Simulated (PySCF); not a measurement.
Isomers of C5H10O side by side.

PySCF, B3LYP/def2-SVPD, density fitting, gas phase; each molecule at its own PBE0-D3(BJ)/def2-SVP geometry, one conformer. Singlet excitations by full TDDFT with frozen cores, triplets by Tamm–Dancoff TDDFT and ionisation energies by ΔSCF, from the lowest of the holes tried. 

Torsions of the conformers computed, which needn't be the lowest (atom-mapped SMILES):
- `[CH2:1]=[C:2]([CH2:3][CH3:4])[CH2:5][OH:6]`: C1–C2–C3–C4 98°, C1–C2–C5–O6 -12°, H–O6–C5–C2 -58°
- `[CH3:1][CH2:2]/[CH:3]=[CH:4]/[O:5][CH3:6]`: C1–C2–C3–C4 -118°, C3–C4–O5–C6 -1°
- `[CH3:1][CH2:2][CH2:3][C:4]([CH3:5])=[O:6]`: C1–C2–C3–C4 179°, C2–C3–C4–C5 178°
- `[CH3:1][C:2]([CH3:3])([CH3:4])[CH:5]=[O:6]`: C1–C2–C5–O6 -121°
- `[CH3:1][CH2:2][C:3](=[O:4])[CH2:5][CH3:6]`: C1–C2–C3–O4 0°, C2–C3–C5–C6 -179°

Reference: `C=C(CC)CO`, with HOMO energy -7.00 eV, LUMO energy -0.06 eV, lowest singlet excitation 6.35 eV, lowest triplet excitation 4.35 eV, mean polarisability 68.3 au, dipole moment 1.82 D and vertical ionisation energy 9.25 eV.

Changes against it:

```tsv
molecule	Δ electronic energy (kcal/mol)	Δ HOMO energy (eV)	Δ LUMO energy (eV)	Δ lowest singlet excitation (eV)	Δ lowest triplet excitation (eV)	Δ mean polarisability (au)	Δ dipole moment (D)	Δ vertical ionisation energy (eV)
CC(C)(C)C=O	-14.0	-0.16	-0.95	-2.06	-0.64	-2.6	+1.04	+0.38
CCC(=O)CC	-20.7	0.00	-0.60	-1.85	-0.41	-2.8	+1.00	+0.17
```

Rows whose labels were lost:

| row | Δ electronic energy (kcal/mol) | Δ HOMO energy (eV) | Δ LUMO energy (eV) | Δ lowest singlet excitation (eV) | Δ lowest triplet excitation (eV) | Δ mean polarisability (au) | Δ dipole moment (D) | Δ vertical ionisation energy (eV) |
| --- | --- | --- | --- | --- | --- | --- | --- | --- |
| P | +4.1 | +0.82 | +0.53 | -0.51 | -0.02 | +1.9 | -0.84 | -0.81 |
| Q | -20.2 | -0.02 | -0.65 | -1.89 | -0.46 | -2.3 | +1.04 | +0.22 |

Q: Which row belongs to which of `CC/C=C/OC` and `CCCC(C)=O`?

A: P = `CC/C=C/OC` and Q = `CCCC(C)=O`. P and Q are told apart most clearly by the electronic energy (+4.1 against -20.2 kcal/mol); Q comes close to the labelled row of `CCC(=O)CC` in every column.

Q: Which row has the smallest HOMO–LUMO gap and which the largest, and does the HOMO or the LUMO shift more there?

A: Smallest, counted from the reference: `CC(C)(C)C=O`, -0.79 eV (HOMO -0.16, LUMO -0.95), the larger shift being that of the LUMO. Largest: P, -0.29 eV (HOMO +0.82, LUMO +0.53), the larger shift being that of the HOMO. The gap of the reference itself lies above all of them.

Time and hardware: 5 timed runs behind this (TDDFT B3LYP/def2-SVPD; inputs of 16 atoms) needed 42 to 66 s of wall time each (median 62 s), on one thread of Arm Neoverse V2 (where recorded). Some hosts were shared with other jobs, which can slow a run.
